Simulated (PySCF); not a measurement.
Relatives of 1-propanethiol: ionisation energy (adiabatic, 0 K with zero-point energy, eV)

Level of theory: ωB97X-D3(BJ)/ma-def2-TZVP single points in PySCF, grid level 2; every species was optimised with PBE0-D3(BJ)/def2-SVP. Zero-point energies come from unscaled PBE0-D3(BJ)/def2-SVP harmonic frequencies.

Starting point: `CCCS` (C3H8S), 9.16.

| molecule | value | change |
| --- | --- | --- |
| `C#CCCC` (C5H8) | 9.81 | 0.66 |
| 1-chloropropane, `CCCCl` (C3H7Cl) | 10.77 | 1.61 |

Gas phase, one low conformer a species, no spin-orbit coupling; the best conformer of a species may have been missed, which can turn small differences round.

**Question.** How does the value change on going from the starting point to 1-propanol, `CCCO` (C3H8O)?

**Answer.** It rises by 1.00 to 10.16.

Differences come from unrounded values, so a last digit can differ from that of the printed terms.

---

**Relatives of tetrahydrothiophene: ionisation energy (adiabatic, 0 K with zero-point energy, eV)**

Computed at ωB97X-D3(BJ)/ma-def2-TZVP // PBE0-D3(BJ)/def2-SVP with PySCF (density fitting, grid level 2). Zero-point energies come from unscaled PBE0-D3(BJ)/def2-SVP harmonic frequencies.

Starting point: tetrahydrothiophene, `C1CCSC1` (C4H8S), 8.34.

```tsv
molecule	value	change
pyrrolidine, C1CCNC1 (C4H9N)	7.90	-0.43
C1CCOC1 (C4H8O)	9.28	0.95
```

Gas phase, one low conformer a species, no spin-orbit coupling; the best conformer of a species may have been missed, which can turn small differences round.

Question: How does the value change on going from the starting point to thietane, `C1CSC1` (C3H6S)?

Answer: It rises by 0.25 to 8.58.

Differences come from unrounded values, so a last digit can differ from that of the printed terms.

---

**Relatives of methoxyethane: ionisation energy (adiabatic, 0 K with zero-point energy, eV)**

Level of theory: ωB97X-D3(BJ)/ma-def2-TZVP single points in PySCF, grid level 2; every species was optimised with PBE0-D3(BJ)/def2-SVP. Zero-point energies come from unscaled PBE0-D3(BJ)/def2-SVP harmonic frequencies.

Starting point: `CCOC` (C3H8O), 9.54.

| molecule | value | change |
| --- | --- | --- |
| 2-methoxyethanol, `COCCO` (C3H8O2) | 9.35 | -0.20 |
| `COCCCl` (C3H7ClO) | 9.86 | 0.31 |

Gas phase, one low conformer a species, no spin-orbit coupling; the best conformer of a species may have been missed, which can turn small differences round.

**Question.** How does the value change on going from the starting point to dimethyl ether, `COC` (C2H6O)?

**Answer.** It rises by 0.27 to 9.82.

Differences come from unrounded values, so a last digit can differ from that of the printed terms.

Cost: 12 timed runs behind this (inputs of 9 to 14 atoms) took 2.7 to 15 min of wall time each (median 10 min), on one thread of various AMD EPYC, Arm Neoverse and Intel Xeon processors. The hosts were shared, so the times are rough.
